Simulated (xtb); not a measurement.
H₂S, charge -1, doublet, at the geometry of the source list (a state made from the parent by changing its charge; the spin is typed, not shown lowest); xtb with GFN0-xTB.

The xtb input:
```
$ xtb coord --gfn 0 --chrg -1 --uhf 1 --json

# file coord
$coord
     -0.0682191131       1.1570793061      -0.0000000000  s
     -1.7708623514      -0.6848367476      -0.0000000000  h
      1.8390814645      -0.4722425585       0.0000000000  h
$end
```

The log (banner, timings and long lists left out):

```
   ID    Z sym.   atoms
    1   16 s      1
    2    1 h      2, 3

           -------------------------------------------------
          |                Calculation Setup                |
           -------------------------------------------------

           -------------------------------------------------
          |                 G F N 0 - x T B                 |
           -------------------------------------------------

          ...................................................
          :                      SETUP                      :
          :.................................................:
          :  # basis functions                  14          :
          :  # atomic orbitals                  13          :
          :  # shells                            7          :
          :  # electrons                         9          :
          :  electronic temp.          300.0000000     K    :
          :  accuracy                    1.0000000          :
          :  -> integral cutoff          0.2500000E+02      :
          :  -> integral neglect         0.1000000E-07      :
          ...................................................

         :::::::::::::::::::::::::::::::::::::::::::::::::::::
         ::                     SUMMARY                     ::
         :::::::::::::::::::::::::::::::::::::::::::::::::::::
         :: total energy              -5.618770492919 Eh    ::
         :: gradient norm              0.145617509381 Eh/a0 ::
         :: HOMO-LUMO gap              1.962260743121 eV    ::
         ::.................................................::
         :: H0 energy                 -4.612896849850 Eh    ::
         :: repulsion energy           0.022022538662 Eh    ::
         :: electrostat energy        -1.027587324003 Eh    ::
         :: -> Gsolv                   0.000000000000 Eh    ::
         ::    -> Gsasa                0.000000000000 Eh    ::
         ::    -> Gshift               0.000000000000 Eh    ::
         :: dispersion energy         -0.000308857729 Eh    ::
         :: short-range corr.          0.000000000000 Eh    ::
         :: add. restraining           0.000000000000 Eh    ::
         :: total charge              -1.000000000000 e     ::
         :::::::::::::::::::::::::::::::::::::::::::::::::::::

           -------------------------------------------------
          |                Property Printout                |
           -------------------------------------------------

    * Orbital Energies and Occupations

         #    Occupation            Energy/Eh            Energy/eV
      -------------------------------------------------------------
         1        2.0000           -0.7543306             -20.5264
         2        2.0000           -0.5312886             -14.4571
         3        2.0000           -0.5067884             -13.7904
         4        2.0000           -0.4137876             -11.2597
         5        1.0000           -0.2005067              -5.4561 (HOMO)
         6                         -0.1283950              -3.4938 (LUMO)
         7                         -0.0859404              -2.3386
         8                         -0.0676740              -1.8415
         9                         -0.0176605              -0.4806
        10                         -0.0176605              -0.4806
        11                         -0.0176605              -0.4806
        12                          0.5631411              15.3238
        13                          0.8978306              24.4312
      -------------------------------------------------------------
                  HL-Gap            0.0721118 Eh            1.9623 eV
             Fermi-level            0.0000000 Eh            0.0000 eV

     #   Z          covCN         q      C6AA      α(0)
     1  16 s        1.846    -0.668   169.074    21.924
     2   1 h        0.923    -0.166     8.571     4.578
     3   1 h        0.923    -0.166     8.572     4.579

 Mol. C6AA /au·bohr⁶  :        355.366083
 Mol. C8AA /au·bohr⁸  :      12396.767857
 Mol. α(0) /au        :         31.080536

Wiberg/Mayer (AO) data.
largest (>0.10) Wiberg bond orders for each atom

 ---------------------------------------------------------------------------
     #   Z sym  total        # sym  WBO       # sym  WBO       # sym  WBO
 ---------------------------------------------------------------------------
     1  16 s    1.935 --     3 h    0.967     2 h    0.967
     2   1 h    1.011 --     1 s    0.967
     3   1 h    1.011 --     1 s    0.967
 ---------------------------------------------------------------------------

Topologies differ in total number of bonds
Writing topology from bond orders to xtbtopo.mol

 dipole moment from electron density (au)
     X       Y       Z
   0.1061  -1.8042   0.0000  total (Debye):    4.594

           -------------------------------------------------
          | TOTAL ENERGY               -5.618770492919 Eh   |
          | GRADIENT NORM               0.145617509381 Eh/α |
          | HOMO-LUMO GAP               1.962260743121 eV   |
           -------------------------------------------------

normal termination of xtb
```
